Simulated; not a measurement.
What a trial cell of Ga3Re relaxes into

Theory: DFT PBE, scalar-relativistic, plane waves, PAW. Cutoff 420 eV, Γ-centred k mesh, Gaussian smearing, no spin polarisation in the final step.

Ga3Re was placed on the Ni3Sn (D0_19) structure type (P6_3/mmc, No. 194), with Re in place of Sn, Ga in place of Ni, at a guessed volume.

```
Ga Re
1.0
     5.97873    0.00000    0.00000
    -2.98937    5.17773    0.00000
     0.00000    0.00000    4.79885
Ga Re
6 2
Direct
  0.83300 0.66600 0.25000
  0.16700 0.83300 0.75000
  0.33400 0.16700 0.25000
  0.16700 0.33400 0.75000
  0.83300 0.16700 0.25000
  0.66600 0.83300 0.75000
  0.33333 0.66667 0.25000
  0.66667 0.33333 0.75000
```

Cell and atoms relax at zero pressure; the relaxation can't lower the symmetry of the start. After a coarse first stage the cell is made exact in the group found at 0.06 Å.

Energies over the elements count from the elements' standard structures at the same level, with no empirical corrections.

Problem. Which crystal results?

Solution. It keeps P6_3/mmc (No. 194). The result has the Ni3Sn (D0_19) structure. Conventional cell: a = 5.448 Å, c = 4.771 Å. Ga is coordinated by 8 Ga at 2.67–2.87 Å and 4 Re at 2.72–2.84 Å; Re is coordinated by 12 Ga at 2.72–2.84 Å.

```cif
data_structure
_symmetry_space_group_name_H-M 'P6_3/mmc'
_symmetry_Int_Tables_number 194
_cell_length_a 5.4481
_cell_length_b 5.4481
_cell_length_c 4.7706
_cell_angle_alpha 90.000
_cell_angle_beta 90.000
_cell_angle_gamma 120.000
_cell_volume 122.63
loop_
_atom_site_label
_atom_site_type_symbol
_atom_site_symmetry_multiplicity
_atom_site_Wyckoff_symbol
_atom_site_fract_x
_atom_site_fract_y
_atom_site_fract_z
_atom_site_occupancy
Ga1 Ga 6 h 0.83011 0.66023 0.25000 1
Re1 Re 2 c 0.33333 0.66667 0.25000 1
```

Problem. What are its volume, energy, density and gap?

Solution. The volume per atom is 15.33 Å³, the density is 10.71 g/cm³ and the energy over the elements is 0.26 eV/atom. The gap on the 12×12×8 mesh is 0 eV (a metal).

The final run used a 12×12×8 mesh on its 8-atom cell and 0.10 eV smearing. For metals, differences of a few meV/atom aren't resolved. Spin–orbit coupling is left out. A structure relaxed within its symmetry needn't be a true minimum.

Cost: 4 runs of about 2.3 core-minutes in all, on Intel Xeon 6975P-C (Granite Rapids) (shared hosts).